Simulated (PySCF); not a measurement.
PySCF input (M06-L/def2-TZVPD):

```python
from pyscf import gto, scf, dft

mol = gto.M(
    atom='''
    O    -0.00000000   -0.00000000   -1.69736936
    C    -0.00000000   -0.00000000   -0.56804329
    S     0.00000000    0.00000000    1.06170091
    ''',
    basis='def2-tzvpd',
    charge=1,
    spin=1,
    symmetry='C2v',
    verbose=4,
)

mf = dft.UKS(mol, xc='m06l').density_fit(auxbasis='def2-universal-jkfit')
mf.grids.level = 4
mf.conv_tol = 1e-9
mf.max_cycle = 100
mf.max_memory = 1500
mf.kernel()
if not mf.converged:
    mf = mf.newton()
    mf.kernel(mf.make_rdm1())
mf.analyze()
```

End of the output:

```
Extra cycle  E= -511.182177533733  delta_E= -1.96e-11  |g|= 5.22e-06  |ddm|= 2.39e-05
converged SCF energy = -511.182177533733  <S^2> = 0.75842988  2S+1 = 2.0084122
**** SCF Summaries ****
Total Energy =                        -511.182177533732897
Nuclear Repulsion Energy =              78.212716619198630
One-electron Energy =                 -849.902162231736042
Two-electron Energy =                  260.507268078804486
Two-electron Coulomb Energy =          299.853429655173613
DFT Exchange-Correlation Energy =      -39.346161576369113
HOMO-LUMO gap [eV] =                     0.708135713672306
Wave-function symmetry = B2
alpha occupancy for each irrep:     A1   A2   B1   B2
                                     9    0    3    3
beta  occupancy for each irrep:     A1   A2   B1   B2
                                     9    0    3    2
**** MO energy ****
alpha MO #1 (A1 #1), energy= -88.9168287274293 occ= 1
alpha MO #2 (A1 #2), energy= -19.3628606875989 occ= 1
alpha MO #3 (A1 #3), energy= -10.4963878234503 occ= 1
alpha MO #4 (A1 #4), energy= -8.27025016874904 occ= 1
alpha MO #5 (B2 #1), energy= -6.18720637232882 occ= 1
alpha MO #6 (A1 #5), energy= -6.18090790833864 occ= 1
alpha MO #7 (B1 #1), energy= -6.17000136740125 occ= 1
alpha MO #8 (A1 #6), energy= -1.41815576416888 occ= 1
alpha MO #9 (A1 #7), energy= -1.09304365254668 occ= 1
alpha MO #10 (A1 #8), energy= -0.806496259401563 occ= 1
alpha MO #11 (B2 #2), energy= -0.745423193622059 occ= 1
alpha MO #12 (A1 #9), energy= -0.739865872797019 occ= 1
alpha MO #13 (B1 #2), energy= -0.731809126271258 occ= 1
alpha MO #14 (B2 #3), energy= -0.610207635727331 occ= 1
alpha MO #15 (B1 #3), energy= -0.576804715127169 occ= 1
alpha MO #16 (B2 #4), energy= -0.352401735893867 occ= 0
alpha MO #17 (B1 #4), energy= -0.336656301814077 occ= 0
alpha MO #18 (A1 #10), energy= -0.284094640732377 occ= 0
alpha MO #19 (A1 #11), energy= -0.172223619303523 occ= 0
alpha MO #20 (B2 #5), energy= -0.118073557347582 occ= 0
alpha MO #21 (A1 #12), energy= -0.114889154508414 occ= 0
alpha MO #22 (B1 #5), energy= -0.108905030584831 occ= 0
alpha MO #23 (A2 #1), energy= -0.0981122639279437 occ= 0
alpha MO #24 (A1 #13), energy= -0.0972960768355624 occ= 0
alpha MO #25 (A1 #14), energy= -0.0723606440256225 occ= 0
alpha MO #26 (B2 #6), energy= -0.0670810419238208 occ= 0
alpha MO #27 (B1 #6), energy= -0.0607404033842478 occ= 0
alpha MO #28 (A1 #15), energy= -0.00287131558992533 occ= 0
alpha MO #29 (B2 #7), energy= 0.00229419201185621 occ= 0
alpha MO #30 (A1 #16), energy= 0.00251215510917627 occ= 0
alpha MO #31 (B1 #7), energy= 0.0147684042162872 occ= 0
alpha MO #32 (A1 #17), energy= 0.0549427997745575 occ= 0
alpha MO #33 (A2 #2), energy= 0.0549437455761937 occ= 0
alpha MO #34 (A1 #18), energy= 0.0726548238924532 occ= 0
alpha MO #35 (B2 #8), energy= 0.130254409546595 occ= 0
alpha MO #36 (A1 #19), energy= 0.133992734687631 occ= 0
alpha MO #37 (B1 #8), energy= 0.137939547454634 occ= 0
alpha MO #38 (B2 #9), energy= 0.143364207162229 occ= 0
alpha MO #39 (B1 #9), energy= 0.157871136888783 occ= 0
alpha MO #40 (A1 #20), energy= 0.179496714393032 occ= 0
alpha MO #41 (A2 #3), energy= 0.179811574759026 occ= 0
alpha MO #42 (B2 #10), energy= 0.18069837777033 occ= 0
alpha MO #43 (B1 #10), energy= 0.188986839602297 occ= 0
alpha MO #44 (A1 #21), energy= 0.213085614681093 occ= 0
alpha MO #45 (A1 #22), energy= 0.234201175691631 occ= 0
alpha MO #46 (A1 #23), energy= 0.249367628573477 occ= 0
alpha MO #47 (A1 #24), energy= 0.315285949964412 occ= 0
alpha MO #48 (A2 #4), energy= 0.315413313637603 occ= 0
alpha MO #49 (B2 #11), energy= 0.323353181228264 occ= 0
alpha MO #50 (B1 #11), energy= 0.328420915870536 occ= 0
alpha MO #51 (A1 #25), energy= 0.436275621214379 occ= 0
alpha MO #52 (A1 #26), energy= 0.454088181047503 occ= 0
alpha MO #53 (B2 #12), energy= 0.455682387377157 occ= 0
alpha MO #54 (B1 #12), energy= 0.464616756775412 occ= 0
alpha MO #55 (A2 #5), energy= 0.549470746989605 occ= 0
alpha MO #56 (A1 #27), energy= 0.549542703330976 occ= 0
alpha MO #57 (A1 #28), energy= 0.578872187831142 occ= 0
alpha MO #58 (B2 #13), energy= 0.643189031349836 occ= 0
alpha MO #59 (A1 #29), energy= 0.646005420917014 occ= 0
alpha MO #60 (B1 #13), energy= 0.649256076799414 occ= 0
alpha MO #61 (A1 #30), energy= 0.821420498754996 occ= 0
alpha MO #62 (B2 #14), energy= 0.85008246974949 occ= 0
alpha MO #63 (B1 #14), energy= 0.86907746541744 occ= 0
alpha MO #64 (A1 #31), energy= 0.91331363301893 occ= 0
alpha MO #65 (A1 #32), energy= 1.13655167679794 occ= 0
alpha MO #66 (B2 #15), energy= 1.27864043272745 occ= 0
alpha MO #67 (A2 #6), energy= 1.28007646871389 occ= 0
alpha MO #68 (A1 #33), energy= 1.2824288400269 occ= 0
alpha MO #69 (B1 #15), energy= 1.30283114767343 occ= 0
alpha MO #70 (B2 #16), energy= 1.32783211488076 occ= 0
alpha MO #71 (B1 #16), energy= 1.32915380663541 occ= 0
alpha MO #72 (B2 #17), energy= 1.33202500803029 occ= 0
alpha MO #73 (B1 #17), energy= 1.34588003206729 occ= 0
alpha MO #74 (A1 #34), energy= 1.35432765553384 occ= 0
alpha MO #75 (A2 #7), energy= 1.35463865456081 occ= 0
alpha MO #76 (A1 #35), energy= 1.3958717709982 occ= 0
alpha MO #77 (A1 #36), energy= 1.52357429955665 occ= 0
alpha MO #78 (A2 #8), energy= 1.52413615645614 occ= 0
alpha MO #79 (A1 #37), energy= 1.62705839693821 occ= 0
alpha MO #80 (B2 #18), energy= 1.64446274257427 occ= 0
alpha MO #81 (B1 #18), energy= 1.68194169238433 occ= 0
alpha MO #82 (A1 #38), energy= 1.72536051628138 occ= 0
alpha MO #83 (B2 #19), energy= 1.76632560379467 occ= 0
alpha MO #84 (B1 #19), energy= 1.80186344156774 occ= 0
alpha MO #85 (A1 #39), energy= 2.10277097829508 occ= 0
alpha MO #86 (B2 #20), energy= 2.25492737913649 occ= 0
alpha MO #87 (A1 #40), energy= 2.26986554906381 occ= 0
alpha MO #88 (B1 #20), energy= 2.27622270361225 occ= 0
alpha MO #89 (B1 #21), energy= 2.41011010428382 occ= 0
alpha MO #90 (B2 #21), energy= 2.4101113948291 occ= 0
alpha MO #91 (A1 #41), energy= 2.69256916510313 occ= 0
alpha MO #92 (B2 #22), energy= 2.6974151837891 occ= 0
alpha MO #93 (B1 #22), energy= 2.71050419211709 occ= 0
alpha MO #94 (A2 #9), energy= 2.72616080819572 occ= 0
alpha MO #95 (A1 #42), energy= 2.72637074259389 occ= 0
alpha MO #96 (A2 #10), energy= 2.7702364873582 occ= 0
alpha MO #97 (A1 #43), energy= 2.77031865491524 occ= 0
alpha MO #98 (B2 #23), energy= 2.99824289988107 occ= 0
alpha MO #99 (B1 #23), energy= 3.0140489113071 occ= 0
alpha MO #100 (A1 #44), energy= 3.09891744215797 occ= 0
alpha MO #101 (A1 #45), energy= 3.18938223689023 occ= 0
alpha MO #102 (B2 #24), energy= 3.60028156974508 occ= 0
[...]
```
